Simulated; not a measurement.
C4H8S can be A, `C=C(C)CS`, or B, `C=CCCS`.

Isolated molecules relaxed with PBE0-D4/def2-TZVP; ΔE leaves out vibrations. CBS: MP2 limit from def2 TZ/QZ plus the TZ coupled-cluster correction, frozen cores. DFT in def2-TZVPP. B3LYP here is the variant with VWN-RPA as its local correlation; programs differ in this. Each species was taken in one conformer, which may not be the lowest.

Task: Which is lower in electronic energy at CCSD(T)/CBS, and by how much? (Best estimate.)

Result: Computed: A, by 16.9 kJ/mol.

Task: Give E(B) − E(A) in kJ/mol with ωB97M-V, B2PLYP, MP2/def2-TZVPP, B3LYP, PBE0-D4, CCSD/def2-TZVPP, CCSD(T)/def2-TZVPP. (An estimate is asked.)

Result: The calculation gave: ωB97M-V 17.6, B2PLYP 19.9, MP2/def2-TZVPP 19.7, B3LYP 20.5, PBE0-D4 19.4, CCSD/def2-TZVPP 17.2, CCSD(T)/def2-TZVPP 17.5. None reverses the order clearly.

Largest T1 diagnostic: 0.010.

Wall times of runs on species here: CCSD(T)/def2-TZVPP single point (2 runs), 3 to 4.1 min each. They ran on 4 threads of Arm Neoverse V1 or Arm Neoverse V2. Shared hosts; development build.
